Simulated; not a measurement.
## Relative stability

Two relaxed structures of C2H2OS, closed shell (PBE0-D4/def2-TZVP; forces vanish, vibrations not checked).

A:

```
6
angstrom
S 0.7802 1.4273 -1.1615
C -0.9075 -0.3322 0.2488
C 0.3412 0.5072 0.2581
O 0.2010 -0.9554 0.1404
H 2.1145 1.3284 -1.0223
H 0.7494 0.8013 1.2168
```

B:

```
atom    x (Å)    y (Å)    z (Å)
  S1  -2.0871  -0.8814  -0.4468
  C2  -0.5921  -0.4561  -0.1101
  C3   0.4929   0.4713   0.0843
  O4   0.5626  -1.0019   0.2202
  H5   1.0344   0.8619  -0.7706
  H6   0.5893   1.0063   1.0231
```

Computed with an electronic-structure code (basis: def2-TZVPP); correlated methods freeze the cores. B3LYP uses VWN-RPA correlation.

Task: Which structure is lower at CCSD(T), and by how much? (To be estimated.)

Result: The calculation gives: B, by 169.8 kJ/mol (electronic energy, against the other). By their contacts, A is C₂H₂OS ([SH][CH]1[C][O]1) and B is C₂H₂OS (S=C1CO1).

All methods give the same order:

```csv
method,E(B) − E(A) (kJ/mol)
PBE-D4,-191.0
r2SCAN-D4,-191.2
PBE0-D4,-185.1
B3LYP-D4,-182.8
wB97M-V,-165.7
HF,-150.1
MP2,-191.6
CCSD,-164.7
CCSD(T),-169.8
```

T1 diagnostic: at most 0.018.

Labels in which every atom is bracketed show which atoms are joined, not bond orders.

For scale, one of the runs: CCSD(T)/def2-TZVPP, 163 basis functions, launched by `dft run in.yaml --threads 2 --pin off --events-out ev --progress --plain --max-ram 4352MiB`. Hardware: 2 CPU threads of an Arm Neoverse V1, shared host. Wall time 35 s; peak host memory 1.3 GiB.
